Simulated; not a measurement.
# Match the barriers

Saddle point of C$_{3}$H$_{6}$F$_{2}$, closed shell (C₃H₆F₂ (CC(F)CF) → C₃H₅F (CC=CF) + HF; bonds formed: F1–H8; bonds broken: F1–C2, C5–H8), PBE0-D4/def2-TZVP structure:

F1  (-1.212, 0.414, 1.390)
C2  (0.316, -0.183, 0.327)
C3  (-0.392, -1.124, -0.562)
H4  (0.815, -0.570, 1.208)
C5  (0.585, 1.134, -0.063)
F6  (1.582, 1.796, 0.586)
H7  (0.486, 1.434, -1.102)
H8  (-0.532, 1.211, 0.613)
H9  (-1.009, -0.598, -1.291)
H10  (0.370, -1.695, -1.107)
H11  (-1.010, -1.819, 0.002)
(Å)

Program: an electronic-structure code. Basis: def2-TZVPP, with def2-QZVPP for the basis limit. Cores are frozen in the correlated methods. Extrapolation: Hartree–Fock as exp(−7.88 √X), correlation as X^−2.97. Four methods, as single points on the PBE0-D4 structures, gave these electronic barriers from the start structure: 2.348, 2.734, 2.922, 3.481 eV.

(1) The methods were, in alphabetical order, BLYP-D4, HF, MP2, PBE0-D4. Which gave which? (Judge from chemistry; the calculation decides.)

T1 diagnostic: at most 0.019.

Results:

(1) By the calculation: BLYP-D4 2.348; PBE0-D4 2.734; MP2 2.922; HF 3.481 eV. For comparison, CCSD(T) at an estimated basis limit (MP2 extrapolated from triple and quadruple zeta, plus CCSD(T) − MP2 in triple zeta) gives 2.864 eV.

For scale, one of the runs: CCSD(T)/def2-TZVPP, 239 basis functions (an equivalent command: `dft run in.yaml --threads 4`). Hardware: 4 CPU threads, shared host. Wall time 81 s; peak host memory 5.1 GiB.
